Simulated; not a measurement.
Strength of the C–N bond: C4H12N2 → C4H9 + N2H3

Species: C4H12N2 (tert-butylhydrazine) `CC(C)(C)NN`, singlet; C4H9 `C[C](C)C`, doublet; N2H3 (hydrazinyl radical) `[NH]N`, doublet. 

Shapes, held fixed at every level: PBE0-D4/def2-TZVP. Flexible molecules stand in one conformer, not always the lowest. Programs: an electronic-structure code. Electronic energies: no zero-point or thermal term.

| level | kind | ΔE (kJ/mol) | less CCSD(T)/CBS estimate |
| --- | --- | --- | --- |
| HF/def2-SVP | Hartree–Fock | +173.4 | -128.1 |
| SPW92/def2-TZVPP | LDA | +336.1 | +34.6 |
| r2SCAN-D4/def2-TZVPP | meta-GGA | +248.4 | -53.1 |
| B3LYP-D4/def2-TZVPP | global hybrid | +254.8 | -46.7 |
| CCSD(T)/def2-TZVPP | coupled cluster or CI | +293.9 | -7.6 |
| CCSD/def2-TZVPP | coupled cluster or CI | +281.4 | -20.1 |
| CCSD(T)/CBS estimate | coupled cluster or CI | +301.5 | 0.0 |

The highest level, CCSD(T)/CBS estimate, gives ΔE = +301.5 kJ/mol; the levels span +173.4 to +336.1. The column of differences is taken from that level and isn't an error. Hartree–Fock misses the correlation of the pair that is broken and comes out low. No measured value is set beside it here. Open shells run unrestricted unless RO is named. The CBS estimate extrapolates MP2 from def2-TZVPP and def2-QZVPP and adds CCSD(T) − MP2 in the triple-zeta set, cores frozen.

Run times: 17 of the runs behind this (inputs of 5 to 18 atoms) needed 0.35 s to 11 min of wall time each (median 4.6 s), on 2 to 4 threads of various AMD EPYC, Arm Neoverse and Intel Xeon processors, plus one NVIDIA H100 GPU for one of the runs. The hosts and some GPUs were shared, so the times are rough. The program was a development build.
